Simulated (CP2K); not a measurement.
# PM3 run of CH7BSi (SMILES CB[SiH3])

What is the energy change on altering one bond length of CH7BSi at PM3? 

Program for the calculation: CP2K 2026.2.

4 further runs of the same task are left out: 4 set aside as unsound or not needed.

**1. Starting point**

The species is CH7BSi (10 atoms), meant as a singlet with charge 0. As SMILES, `CB[SiH3]`. The coordinates come from a PBE0-D4/def2-TZVP relaxation.

Bond lengths: C1–B2 1.550 Å, B2–Si3 2.018 Å, C1–H4 1.106 Å, C1–H5 1.092 Å, C1–H6 1.091 Å, B2–H7 1.201 Å, Si3–H8 1.491 Å, Si3–H9 1.491 Å, Si3–H10 1.494 Å. Some angles: C1–B2–Si3 124.4°, C1–B2–H7 118.6°, Si3–B2–H7 117.0°, B2–C1–H4 102.7°, B2–C1–H5 114.9°, B2–C1–H6 116.1°, B2–Si3–H8 111.7°, B2–Si3–H9 114.0°, B2–Si3–H10 107.9°, H4–C1–H5 105.3°.

**2. The energy at PM3**

File run.inp:

```
&force_eval
   method QS
   &dft
      ! Quickstep
      &qs
         method PM3
         eps_default 1.0E-10
         &se
            &coulomb
               cutoff [angstrom] 50
               rc_range [angstrom] 0
            &end
            &exchange
               cutoff [angstrom] 50
               rc_range [angstrom] 0
            &end
         &end
      &end
      ! no periodic images
      &poisson
         periodic NONE
         poisson_solver ANALYTIC
      &end
      ! self-consistent field
      &scf
         scf_guess ATOMIC
         eps_scf 1.0E-06
         max_scf 80
         added_mos 2
         &diagonalization
            algorithm STANDARD
         &end
         &mixing
            method DIRECT_P_MIXING
            alpha 0.4
         &end
      &end
      &print
         &moments
            periodic F
            reference COM
            max_moment 1
         &end
         &mo ON
            energies T
            occupation_numbers T
            ndigits 6
            &each
               qs_scf 0
            &end
            add_last NUMERIC
         &end
         &hirshfeld OFF
         &end
      &end
   &end
   &subsys
      &cell
         abc 14.4 14.1 14
         periodic NONE
      &end
      &coord
         C      5.894450     8.345950     6.221600
         B      7.094350     7.371250     6.108600
         Si     7.996450     6.487850     7.683300
         H      5.023950     7.678450     6.082300
         H      5.824450     9.083150     5.418500
         H      5.753750     8.825050     7.191900
         H      7.499150     7.082750     5.014800
         H      8.136550     5.016850     7.484000
         H      7.307250     6.716750     8.985200
         H      9.376050     7.050150     7.797800
      &end
   &end
&end

&global
   project run
   run_type ENERGY
   print_level MEDIUM
&end
```

Command:

```
$ OMP_NUM_THREADS=1 cp2k.psmp -i run.inp -o run.out
```

The program printed, shortened:

```text
CP2K| version string:                                       CP2K version 2026.2
[...]
 GLOBAL| Method name                                                        CP2K
[...]
 GLOBAL| Run type                                                         ENERGY
[...]
                             - Atoms:                                         10
[...]
                             - Spherical basis functions:                     19
[...]
 Number of electrons:                                                         18
[...]
     1 P_Mix/Diag. 0.40E+00    0.0     0.86657478        -8.6512459409 -8.65E+00
[...]
    17 DIIS/Diag.  0.38E-06    0.0     0.00000085       -13.0815138423 -8.26E-12
  *** SCF run converged in    17 steps ***
  Core-core repulsion energy [eV]:                            736.27586855656034
  Core Hamiltonian energy [eV]:                              -494.35222291581914
  Two-electron integral energy [eV]:                        -1195.77948045799712
  Electronic energy [eV]:                                   -1092.24196314481765
  Total energy [eV]:                                         -355.96609458825731
  Atomic reference energy [eV]:                               356.45194021201212
  Heat of formation [kcal/mol]:                                11.20386713319611
[...]
 SE_DIPOLE| Moment [Debye]          0.48601975      -0.25454533       0.21733883
 SE_DIPOLE| Derivative [a.u.]       0.00000000       0.00000000       0.00000000
 ENERGY| Total FORCE_EVAL ( QS ) energy [hartree]            -13.081513842321218
[...]
```

It took 0.22 s on 1 thread of Arm Neoverse V2, shared host.

**3. The distorted shape, same level**

File gas.inp:

```
&GLOBAL
   PROJECT_NAME gas
   RUN_TYPE ENERGY
   PRINT_LEVEL MEDIUM
&END GLOBAL
&FORCE_EVAL
   METHOD QUICKSTEP
   &DFT
      CHARGE 0
      MULTIPLICITY 1
      &QS
         METHOD PM3
         EPS_DEFAULT 1.0E-10
         &SE
            &COULOMB
               CUTOFF [angstrom] 50
               RC_RANGE [angstrom] 0
            &END COULOMB
            &EXCHANGE
               CUTOFF [angstrom] 50
               RC_RANGE [angstrom] 0
            &END EXCHANGE
         &END SE
      &END QS
      &POISSON
         PERIODIC NONE
         POISSON_SOLVER ANALYTIC
      &END POISSON
      &SCF
         SCF_GUESS ATOMIC
         EPS_SCF 1.0E-06
         MAX_SCF 80
         ADDED_MOS 2
         &DIAGONALIZATION
            ALGORITHM STANDARD
         &END DIAGONALIZATION
         &MIXING
            METHOD DIRECT_P_MIXING
            ALPHA 0.4
         &END MIXING
      &END SCF
      &PRINT
         &MOMENTS
            PERIODIC F
            REFERENCE COM
            MAX_MOMENT 1
         &END MOMENTS
         &MO ON
            ENERGIES T
            OCCUPATION_NUMBERS T
            NDIGITS 6
            &EACH
               QS_SCF 0
            &END EACH
            ADD_LAST NUMERIC
         &END MO
         &HIRSHFELD OFF
         &END HIRSHFELD
      &END PRINT
   &END DFT
   &SUBSYS
      &CELL
         ABC [angstrom] 14.4 14.1 14.8
         PERIODIC NONE
      &END CELL
      &COORD
         C      5.894450     8.345950     7.059112
         B      7.094350     7.371250     6.946112
         Si     7.996450     6.487850     8.520812
         H      5.023950     7.678450     6.919812
         H      5.824450     9.083150     6.256012
         H      5.753750     8.825050     8.029412
         H      7.822984     6.851954     4.977288
         H      8.136550     5.016850     8.321512
         H      7.307250     6.716750     9.822712
         H      9.376050     7.050150     8.635312
      &END COORD
   &END SUBSYS
&END FORCE_EVAL
```

Command:

```
$ OMP_NUM_THREADS=1 cp2k.psmp -i gas.inp > gas.out 2>&1
```

The program printed, shortened:

```text
CP2K| version string:                                       CP2K version 2026.2
[...]
 GLOBAL| Method name                                                        CP2K
[...]
 GLOBAL| Run type                                                         ENERGY
[...]
                             - Atoms:                                         10
[...]
                             - Spherical basis functions:                     19
[...]
 Number of electrons:                                                         18
[...]
     1 P_Mix/Diag. 0.40E+00    0.0     0.86563667        -8.7314877165 -8.73E+00
[...]
    21 DIIS/Diag.  0.15E-06    0.0     0.00000037       -12.9454920785 -3.11E-12
  *** SCF run converged in    21 steps ***
  Core-core repulsion energy [eV]:                            714.55086605856013
  Core Hamiltonian energy [eV]:                              -490.30186595792537
  Two-electron integral energy [eV]:                        -1153.02750852388499
  Electronic energy [eV]:                                   -1066.81562021986792
  Total energy [eV]:                                         -352.26475416130768
  Atomic reference energy [eV]:                               356.45194021201212
  Heat of formation [kcal/mol]:                                96.55881185366600
[...]
 SE_DIPOLE| Moment [Debye]          0.96072943      -0.61238915      -0.71519471
 SE_DIPOLE| Derivative [a.u.]       0.00000000       0.00000000       0.00000000
 ENERGY| Total FORCE_EVAL ( QS ) energy [hartree]            -12.945492078545399
[...]
```

It took 0.22 s on 1 thread of Arm Neoverse V2, shared host.

**4. Results**

Level: PM3.

| quantity | value |
| --- | --- |
| first shape: total energy | -13.08151 Eh |
| first shape: dipole moment | 0.59 D |
| first shape: HOMO energy | -9.96 eV |
| first shape: LUMO energy | 0.08 eV |
| first shape: HOMO–LUMO gap | 10.03 eV |
| first shape: heat of formation | 11.2 kcal/mol |
| distorted shape: total energy | -12.94549 Eh |
| distorted shape: dipole moment | 1.35 D |
| distorted shape: HOMO energy | -8.85 eV |
| distorted shape: LUMO energy | -0.46 eV |
| distorted shape: HOMO–LUMO gap | 8.39 eV |
| distorted shape: heat of formation | 96.6 kcal/mol |
| energy change with the B2–H7 bond stretched from 1.201 to 2.163 Å | 3.701 eV |

**Reading.** One bond (distorted shape) is far stretched, which a spin-restricted single reference describes badly. With the B2–H7 bond stretched from 1.201 to 2.163 Å the energy rises by 3.70 eV (357 kJ/mol). The first shape isn't relaxed at this level, so the change isn't measured from a minimum. A restricted reference can't describe the breaking bond well at this length.
